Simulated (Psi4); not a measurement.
# PH2 (SMILES [PH2]): CASSCF(7,7)/def2-TZVP (density fitting, density fitting for correlation, nat orbs yes, sweep point 4)

What is the energy change on altering one bond length of PH2 at CASSCF(7,7)/def2-TZVP (density fitting, density fitting for correlation, nat orbs yes, sweep point 4)? 

The results are computed with Psi4 1.11.

**1. Starting point**

PH2: 3 atoms, total charge 0, spin state doublet. SMILES: `[PH2]`. The coordinates come from a GFN2-xTB relaxation.

Bond lengths: P1–H2 1.392 Å, P1–H3 1.392 Å. Angles: H2–P1–H3 91.4°.

**2. A single-point energy at CASSCF(7,7)/def2-TZVP (density fitting, density fitting for correlation, nat orbs yes, sweep point 4)**

job.in reads:

```
memory 1600 MB

molecule {
  0 2
  P      0.97220740    -0.57211458     0.47749600
  H      0.21072336     1.94142903     0.32582658
  H     -1.18293076    -1.36933334    -0.80332258
  units au
  symmetry c1
}

set basis def2-TZVP
set reference rohf
set puream true
set scf_type df
set restricted_docc [5]
set active [7]
set mcscf_type df
set mcscf_maxiter 80
set mcscf_r_convergence 0.0001
set mcscf_e_convergence 1e-06
set nat_orbs true
set maxiter 150

E = energy('casscf')
```

The run is started by

```sh
psi4 -i job.in -o job.out -n 1
```

job.out (excerpt; [...] marks lines left out):

```text
[...]
  Running in c1 symmetry.
[...]
  Nuclear repulsion =   11.669271140864288
[...]
  Multiplicity = 2
[...]
  Nalpha       = 9
  Nbeta        = 8
[...]
    Number of basis functions: 49
[...]
   @DF-ROHF iter   1:  -341.85720807994340   -4.51291e-01   2.89845e-03 DIIS
[...]
   @DF-ROHF iter   9:  -341.87624422135144   -7.33280e-12   5.95689e-09 DIIS
[...]
    Orbital Energies [Eh]
    ---------------------
    Doubly Occupied:
       1A    -79.947299     2A     -7.493176     3A     -5.385556
       4A     -5.385409     5A     -5.384889     6A     -0.825948
       7A     -0.526710     8A     -0.419635
    Singly Occupied:
       9A     -0.157266
[...]
Warning: iopen=0,opentype!=closed. Making iopen=1
[...]
      Warning! Maxstep = 0.62, scaling to 0.50
   @DF-MCSCF  2:   -341.909618508036   -2.3805e-02  2.39e-03  6.39e-07    8    1  TS
[...]
   @DF-MCSCF Final Energy: -341.920556934583146
[...]
   ==> Energetics <==
    SCF energy =         -341.876244221351442
    Total MCSCF energy = -341.920556934583146
[...]
 Multipole Moments:
 ------------------------------------------------------------------------------------
     Multipole            Electronic (a.u.)      Nuclear  (a.u.)        Total (a.u.)
 ------------------------------------------------------------------------------------
 L = 1.  Multiply by 2.5417464519 to convert [e a0] to [Debye]
 Dipole X            :          1.3190918           -1.5599025           -0.2408108
 Dipole Y            :         -0.7006998            0.8286003            0.1279005
 Dipole Z            :          0.0000000           -0.0000000            0.0000000
 Magnitude           :                                                    0.2726689
[...]
```

Run time: 14 s. Hardware: 1 thread of Intel Xeon Platinum 8259CL at 2.50GHz (Skylake/Cascade Lake), shared host; peak memory 0.2 GiB.

**3. The distorted shape, same level**

job.dat reads:

```
memory 1600 MB

molecule {
  0 2
  P      1.35295698    -1.82890907     0.55333260
  H      0.21072336     1.94142903     0.32582658
  H     -0.80218118    -2.62612783    -0.72748598
  units au
  symmetry c1
}

set basis def2-TZVP
set reference rohf
set puream true
set scf_type df
set restricted_docc [5]
set active [7]
set mcscf_type df
set mcscf_maxiter 80
set mcscf_r_convergence 0.0001
set mcscf_e_convergence 1e-06
set nat_orbs true
set maxiter 150

energy('casscf')
```

The run is started by

```sh
psi4 -i job.dat -o job.out -n 1
```

job.out (excerpt; [...] marks lines left out):

```text
[...]
  Running in c1 symmetry.
[...]
  Nuclear repulsion =    9.711586888549226
[...]
  Multiplicity = 2
[...]
  Nalpha       = 9
  Nbeta        = 8
[...]
    Number of basis functions: 49
[...]
   @DF-ROHF iter   1:  -341.77143941405069   -6.13826e-01   2.90152e-03 DIIS
[...]
   @DF-ROHF iter  10:  -341.79786967090922   -4.03588e-12   5.23544e-09 DIIS
[...]
    Orbital Energies [Eh]
    ---------------------
    Doubly Occupied:
       1A    -79.995844     2A     -7.535127     3A     -5.426523
       4A     -5.426468     5A     -5.425783     6A     -0.798316
       7A     -0.481288     8A     -0.385251
    Singly Occupied:
       9A     -0.170195
[...]
Warning: iopen=0,opentype!=closed. Making iopen=1
[...]
   @DF-MCSCF Final Energy: -341.868171638388901
[...]
   ==> Energetics <==
    SCF energy =         -341.797869670909222
    Total MCSCF energy = -341.868171638388901
[...]
 Multipole Moments:
 ------------------------------------------------------------------------------------
     Multipole            Electronic (a.u.)      Nuclear  (a.u.)        Total (a.u.)
 ------------------------------------------------------------------------------------
 L = 1.  Multiply by 2.5417464519 to convert [e a0] to [Debye]
 Dipole X            :          1.5687720           -1.7376284           -0.1688565
 Dipole Y            :         -1.6641483            1.4353504           -0.2287979
 Dipole Z            :          0.0000000            0.0000000            0.0000000
 Magnitude           :                                                    0.2843607
[...]
```

Run time: 17 s. Hardware: 1 thread of Intel Xeon Platinum 8259CL at 2.50GHz (Skylake/Cascade Lake), shared host; peak memory 0.2 GiB.

**4. Results**

Level: CASSCF(7,7)/def2-TZVP (density fitting, density fitting for correlation, nat orbs yes, sweep point 4).

```
                                                         quantity          value
                                        first shape: total energy  -341.92056 Eh
                  first shape: dipole moment (correlated density)         0.69 D
                                    distorted shape: total energy  -341.86817 Eh
              distorted shape: dipole moment (correlated density)         0.72 D
energy change with the P1–H2 bond stretched from 1.392 to 2.088 Å       1.425 eV
```

In words: With the P1–H2 bond stretched from 1.392 to 2.088 Å the energy rises by 1.43 eV (138 kJ/mol). The first shape isn't relaxed at this level, so the change isn't measured from a minimum.
